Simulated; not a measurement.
Reaction: CH4 (methane, SMILES C) → CH3 (SMILES [CH3], doublet) + H (doublet) (the C-H bond breaks)
Each species at its own B3LYP-D3(BJ)/def2-TZVP minimum.

Property: bond dissociation energy (enthalpy at 298 K, B3LYP-D3(BJ) rigid-rotor harmonic-oscillator terms), in kJ/mol. UHF or UKS for unpaired electrons; spin-orbit terms are left out. CBS(X,Y): correlation extrapolated as X^-3, Hartree-Fock from the larger set (Q,5: extrapolated as (X+1)exp(-9√X)). A bracket is a step between two methods taken in the basis named. The functionals are non-relativistic, so their misses hold any scalar relativity. Double hybrids freeze cores in their MP2 part. 'core' is core correlation in cc-pwCVTZ, 'X2C' scalar relativity in cc-pVTZ-DK, both at CCSD(T). Where a partner has so few electrons that a lower coupled-cluster level is exact, that level stands in.

From measured enthalpies of formation at 298 K: 104.9 kcal/mol (Active Thermochemical Tables 1.112 (ions: stationary electron), as tabulated in the package chemicals). The calculations leave out spin-orbit terms.

Problem. What does PBE/def2-TZVPD give here, and how do the other levels compare?

Solution. PBE gives 427.6 kJ/mol, 11.4 kJ/mol below it. Errors of the others: B3LYP/def2-TZVPD -7.8; PBE0/def2-TZVPD -14.6; wB97M-V/def2-TZVPD -1.2; B2PLYP/def2-TZVPD -10.1; CCSD(T)/CBS(cc-pVQZ,cc-pV5Z) + core + X2C -0.5; CCSD(T)/CBS(cc-pVQZ,cc-pV5Z) + [CCSDT(Q) - CCSD(T)]/cc-pVQZ + [CCSDTQ - CCSDT(Q)]/cc-pVDZ + core + X2C -0.7 kJ/mol. Nearer than PBE: B3LYP/def2-TZVPD, wB97M-V/def2-TZVPD, B2PLYP/def2-TZVPD, CCSD(T)/CBS(cc-pVQZ,cc-pV5Z) + core + X2C, CCSD(T)/CBS(cc-pVQZ,cc-pV5Z) + [CCSDT(Q) - CCSD(T)]/cc-pVQZ + [CCSDTQ - CCSDT(Q)]/cc-pVDZ + core + X2C.
